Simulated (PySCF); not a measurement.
**SiH2 (SMILES [SiH2]) at 6 levels**

We compute a comparison of 6 runs (PBE/SBKJC, SVWN5/SBKJC, UMP2/SBKJC, CCSDT/SBKJC, CCSDTQ/SBKJC, NEVPT2(2,2)/SBKJC) of SiH2. 

The calculation is run with PySCF 2.14.0.

8 further runs of the same task are left out: 8 set aside as unsound or not needed.

## Step 1: The structure to begin with

SiH2 has 3 atoms, charge 0, and is taken as a singlet. As SMILES, `[SiH2]`. The Si1–H3 distance was set to 2.288 Å, away from the relaxed value. At this shape a bond of the SMILES string is far longer than usual.

Bond lengths: Si1–H2 1.525 Å. A long bond or contact: Si1–H3 2.288 Å.

## Step 2: The energy at PBE/SBKJC (core potential) (run 1)

Contents of mol.xyz:

```xyz
3
H2Si
Si    -0.562246     1.226461    -0.165952
H      0.769254     1.336461     0.570148
H     -0.349100    -1.047200    -0.308900
```

Contents of job.py:

```python
from pyscf import gto, dft

mol = gto.M(
    atom='mol.xyz',
    verbose=4,
    ecp={'Si': 'sbkjc'},
    basis='sbkjc',
    max_memory=1860,
    charge=0,
)

mf = dft.RKS(mol, xc='pbe')
mf.grids.level = 5
mf.conv_tol = 1e-10
mf.kernel()
if not mf.converged:
    mf = mf.newton().run(mf.mo_coeff, mf.mo_occ)

etot = mf.e_tot
print('Final energy', etot)
```

Launch:

```sh
$ OMP_NUM_THREADS=1 python job.py
```

Output:

```text
PySCF version 2.14.0

[... 55 lines left out ...]
WARN: HOMO -0.23262452145107 == LUMO -0.232291954997142
[... 22 lines left out ...]
converged SCF energy = -4.90635176824262
Final energy -4.906351768242618
```

Wall time 1.1 s (1 thread of Arm Neoverse V2, shared host); peak memory 0.15 GiB.

## Step 3: A single-point energy at SVWN5/SBKJC (core potential) (run 2)

Contents of input.py:

```python
from pyscf import gto, dft

mol = gto.M(
    atom='''
Si    -0.562246     1.226461    -0.165952
H      0.769254     1.336461     0.570148
H     -0.349100    -1.047200    -0.308900
''',
    ecp={'Si': 'sbkjc'},
    verbose=4,
    max_memory=1860,
    basis='sbkjc',
)

mf = dft.RKS(mol)
mf.xc = 'svwn'
mf.grids.level = 5
mf.conv_tol = 1e-10
mf.kernel()
if not mf.converged:
    mf = mf.newton().run(mf.mo_coeff, mf.mo_occ)

e_final = mf.e_tot
print(f'total energy: {e_final:.8f} hartree')
```

Launch:

```sh
$ OMP_NUM_THREADS=1 python input.py
```

Output:

```text
PySCF version 2.14.0

[... 75 lines left out ...]
converged SCF energy = -4.86174130932915
total energy: -4.86174131 hartree
```

Wall time 0.97 s (1 thread of Arm Neoverse V2, shared host); peak memory 0.12 GiB.

Runs 3 to 5 aren't shown in full; the table further down has their settings and results.

## Step 4: The energy at NEVPT2(2,2)/SBKJC (core potential) (run 6)

Contents of input.py:

```python
import numpy
from pyscf import gto, scf, mp, mcscf, mrpt

mol = gto.Mole()
mol.atom = 'Si -0.562246 1.226461 -0.165952; H 0.769254 1.336461 0.570148; H -0.349100 -1.047200 -0.308900'
mol.max_memory = 1860
mol.verbose = 4
mol.charge = 0
mol.basis = 'sbkjc'
mol.spin = 0
mol.ecp = {'Si': 'sbkjc'}
mol.build()

mf = scf.RHF(mol)
mf.conv_tol = 1e-10
mf.kernel()
if not mf.converged:
    mf = mf.newton().run(mf.mo_coeff, mf.mo_occ)

pt = mp.MP2(scf.addons.convert_to_uhf(mf)).run()
noons, natorbs = mcscf.addons.make_natural_orbitals(pt)
print('natural occupations', numpy.round(noons[:40], 4))
cas = mcscf.CASSCF(mf, 2, 2)
cas.fix_spin_(ss=0.0)
cas.natorb = True
cas.kernel(natorbs)
e_pt2 = mrpt.NEVPT(cas).kernel()
e_tot = cas.e_tot + e_pt2
print('E(%s) = %.9f' % ('NEVPT2', e_tot))
```

Launch:

```sh
$ OMP_NUM_THREADS=1 python input.py
```

Output:

```text
PySCF version 2.14.0

[... 55 lines left out ...]
converged SCF energy = -4.73462391531667
[... 53 lines left out ...]
1-step CASSCF converged in   3 macro ( 23 JK   8 micro) steps
[... 11 lines left out ...]
CASSCF energy = -4.77168773981048
[... 23 lines left out ...]
Nevpt2 Energy = -0.028669559424970
E(NEVPT2) = -4.800357299
```

Wall time 0.7 s (1 thread of Arm Neoverse V2, shared host); peak memory 0.12 GiB.

## Step 5: All runs side by side

| run | level | integration grid | frozen core orbitals | energy (Eh) | dipole moment (D) of the reference | HOMO energy (eV) | LUMO energy (eV) | wall time |
| --- | --- | --- | --- | --- | --- | --- | --- | --- |
| 1 | PBE/SBKJC (core potential) | 5 | – | -4.906352 | 1.35 | -5.86 | -4.42 | 1.1 s |
| 2 | SVWN5/SBKJC (core potential) | 5 | – | -4.861741 | 1.29 | -5.84 | -4.48 | 0.97 s |
| 3 | UMP2/SBKJC (core potential) | – | 0 | -4.784428 | 1.73 | -8.88 | -0.45 | 0.58 s |
| 4 | CCSDT/SBKJC (core potential) | – | 0 | -4.815294 | 1.73 | -8.88 | -0.45 | 0.58 s |
| 5 | CCSDTQ/SBKJC (core potential) | – | 0 | -4.815384 | 1.73 | -8.88 | -0.45 | 12 s |
| 6 | NEVPT2(2,2)/SBKJC (core potential) | – | – | -4.800357 | 1.73 | -8.88 | -0.45 | 0.7 s |

## Step 6: What came out

| quantity | value |
| --- | --- |
| run 6: total energy | -4.80036 Eh |
| run 6: dipole moment (Hartree–Fock density) | 1.73 D |
| run 6: HOMO energy (Hartree–Fock orbitals) | -8.88 eV |
| run 6: LUMO energy (Hartree–Fock orbitals) | -0.45 eV |
| run 6: HOMO–LUMO gap (Hartree–Fock orbitals) | 8.43 eV |

In words: Totals of different functionals can't be ranked against each other. All runs together took 16 s, the longest 12 s.
